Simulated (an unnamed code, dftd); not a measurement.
Species: C$_{2}$H$_{2}$Cl, charge 0, doublet. C2H2Cl (SMILES C=[C]Cl, doublet).
B3LYP-D3(BJ)/def2-TZVP minimum from the unnamed code:
```xyz
5

C      0.0924     0.6987    -0.0099
C      1.3520     1.0534    -0.0189
Cl    -0.7322    -0.7609     0.0128
H      2.1572     0.3219    -0.0114
H      1.6238     2.1015    -0.0342
```
Charge 0, spin multiplicity 2.

Quantity: enthalpy of formation at 298 K (by atomisation, with harmonic B3LYP-D3(BJ) thermal terms and the atoms' measured values of the G2/97 table; no spin-orbit terms), in kJ/mol. UHF or UKS for unpaired electrons; spin-orbit terms are left out. Correlated methods leave the cores frozen. Rows without X2C or -DK are non-relativistic. CBS(X,Y): correlation extrapolated as X^-3, Hartree-Fock from the larger set (Q,5: extrapolated as (X+1)exp(-9√X)). A bracket is a step between two methods taken in the basis named. The functionals are non-relativistic, so their misses hold any scalar relativity. Double hybrids freeze cores in their MP2 part. 'core' is core correlation in cc-pwCVTZ (1s frozen past Ne), 'X2C' scalar relativity in cc-pVTZ-DK, both at CCSD(T). Where a partner has so few electrons that a lower coupled-cluster level is exact, that level stands in. The UHF reference of C2H2Cl (C=[C]Cl, doublet) is spin-contaminated (<S^2> up to 0.21 over the pure value in the sets run).

| level | program | enthalpy of formation at 298 K (kJ/mol) | difference against the last row |
|---|---|---|---|
| PBE-D4/def2-TZVPD | unnamed code + dftd4 | 166.9 | -86.2 |
| B3LYP-D3(BJ)/def2-TZVPD | unnamed code + dftd3 | 248.3 | -4.8 |
| B2GP-PLYP-D4/def2-TZVPD | unnamed code + dftd4 | 281.1 | 28.0 |
| MP2/aug-cc-pV(T+d)Z | unnamed code | 289.8 | 36.7 |
| CCSD/aug-cc-pV(T+d)Z | unnamed code | 345.4 | 92.3 |
| CCSD(T)/aug-cc-pV(Q+d)Z | unnamed code | 280.8 | 27.7 |
| CCSD(T)/CBS(cc-pV(Q+d)Z,cc-pV(5+d)Z) | unnamed code | 264.7 | 11.6 |
| CCSDT(Q)/aug-cc-pV(D+d)Z | unnamed code | 397.8 | 144.7 |
| CCSD(T)/CBS(cc-pV(Q+d)Z,cc-pV(5+d)Z) + [CCSDT(Q) - CCSD(T)]/cc-pV(D+d)Z + core + X2C | unnamed code | 253.1 | 0.0 |
